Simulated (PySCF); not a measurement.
## Ionisation of pyrazole

Molecule: pyrazole, `c1cn[nH]c1` (C3H4N2). Optimised structure (Å), atoms numbered from 1:
```
C     0.1701    1.0007    0.0953
C     1.2219    0.0775   -0.1019
N     0.7699   -1.1645   -0.2067
N    -0.5479   -1.0538   -0.0807
C    -0.9689    0.2192    0.1027
H     0.2317    2.0794    0.2154
H     2.2916    0.2733   -0.1713
H    -1.1204   -1.8863   -0.1279
H    -2.0214    0.4676    0.2222
```

These are calculated values, ωB97X-D3(BJ)/ma-def2-TZVP in PySCF (grid level 2) at geometries from PBE0-D3(BJ)/def2-SVP. The prefix ma- adds one diffuse s and one diffuse p function on all atoms but H. ωB97X-D3(BJ) is ωB97X-V with D3(BJ) in place of VV10. Thermal corrections: PBE0-D3(BJ)/def2-SVP frequencies, unscaled, ideal gas at 298.15 K and 1 bar, quasi-RRHO entropy.

Frontier levels of the parent: HOMO -9.59 eV, LUMO 0.98 eV.

Oxidation to the radical cation:
| Item | Value |
| --- | --- |
| Vertical ionisation energy (electronic) | 9.51 eV |
| Adiabatic ionisation energy (with zero-point energy) | 9.19 eV |
| Adiabatic, electronic part | 9.26 eV |
| Vertical gap at the product's structure | 9.01 eV |
| Inner reorganisation energy (four-point) | 498 meV |
| Relaxation of product / of parent | 249 / 249 meV |
| ⟨S²⟩ of the product | 0.772 |
| Largest spin populations | C1 0.57, N3 0.36, C5 0.24, C2 -0.16 |
| Largest changes of atomic charge | C1 0.23, C5 0.20, N3 0.19 |
| Distances that move most (Å) | C1–C5 1.381 → 1.462; N3–N4 1.328 → 1.380; N4–C5 1.353 → 1.303; N4–H 1.011 → 1.022 |
| Potential in acetonitrile | 6.70 V absolute, 2.15 V against Fc+/Fc computed at 4.54 V (solvation -31 → -269 kJ/mol) |

Solvents are IEF-PCM continua (electrostatics only, gas-phase structures); absolute potentials refer to an electron at rest in vacuum. Fc+/Fc in acetonitrile, 4.54 V, is ωB97X-D3(BJ)/ma-def2-TZVP on PBE0-D3(BJ)/def2-SVP structures with GFN2-xTB thermal terms. Benchmark calculations put it near 5.0 V in acetonitrile and DMSO, so it is about 0.5 V low, and the value against it can read up to that much too high.

Measured values (NIST Chemistry WebBook, evaluated or the median of agreeing entries): adiabatic ionisation energy 9.27 eV (computed 9.19, difference -0.08).

Structures, frequencies and single points took 4.7 min of wall time on 1 thread of AMD EPYC 7R13 (shared host), launched as `OMP_NUM_THREADS=1 python redox_run.py task.json out`.

Differences come from unrounded values, so a last digit can differ from that of the printed terms.
